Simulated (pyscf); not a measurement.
F–Ti(F)(F)–F (SMILES [F][Ti]([F])([F])[F]) + H₂ (SMILES [H][H]) → HF (SMILES F) + F–TiH(F)–F (SMILES [F][TiH]([F])[F]), a four-centre exchange (singlet surface; F–Ti, H–H broken, F–H, H–Ti formed). Single points on ωB97X-D3(BJ)/def2-SVP structures (PySCF, gas phase). Energies in kJ/mol from the separated reactants.

Small-basis levels: PySCF, no dispersion term, spherical d functions. AM1 to PM7: differences of heats of formation from MOPAC. Cost: rough CPU time at the saddle relative to B3LYP/6-31G*+LANL2DZ, from one job on a shared machine.

| level | barrier | reaction energy | cost |
|---|---|---|---|
| HF/STO-3G | 269.0 | +302.8 | 0.04 |
| PBE/6-31G*+LANL2DZ | ? | +257.3 | 2 |
| B3LYP/STO-3G | 215.5 | +404.3 | 0.5 |
| B3LYP/6-31G*+LANL2DZ | 221.3 | +246.4 | 1 |
| M06-2X/6-31G*+LANL2DZ | 207.0 | +219.4 | 2 |
| B3LYP/6-311+G**+LANL2DZ | 179.3 | +164.4 | 1 |
| B3LYP/def2-SVP | 173.1 | +203.8 | 1 |
| PM6 | ? | +323.5 | – |
| PM7 | 326.2 | +281.8 | – |
| ωB97M-D3(BJ)/def2-TZVP | ? | +175.1 | – |

Question: What belongs in the gaps?

Answer: 
- PBE/6-31G*+LANL2DZ, barrier: 200.2
- PM6, barrier: 246.8
- ωB97M-D3(BJ)/def2-TZVP, barrier: 178.1

Against the last row the barrier runs from -4.9 (B3LYP/def2-SVP) to +148.2 kJ/mol (PM7). At HF/STO-3G, PBE/6-31G*+LANL2DZ, B3LYP/STO-3G, B3LYP/6-31G*+LANL2DZ, M06-2X/6-31G*+LANL2DZ, B3LYP/def2-SVP, PM6 this geometry lies under one side, so the entry may be no barrier of that level: it is a single point on another level's saddle. ωB97M-D3(BJ)/def2-TZVP has limits of its own. On the product side the descent ends in an adduct with a F–Ti contact, 23.4 kJ/mol under the separated species and 19.3 kJ/mol under the saddle at ωB97X-D3(BJ)/def2-TZVP. What is counted as broken (F–Ti) persists as a longer contact in the product adduct; parting that adduct is a step of its own. At the saddle there is also a short H–Ti contact that neither side keeps. One saddle was located; it need not be the lowest between these sides.
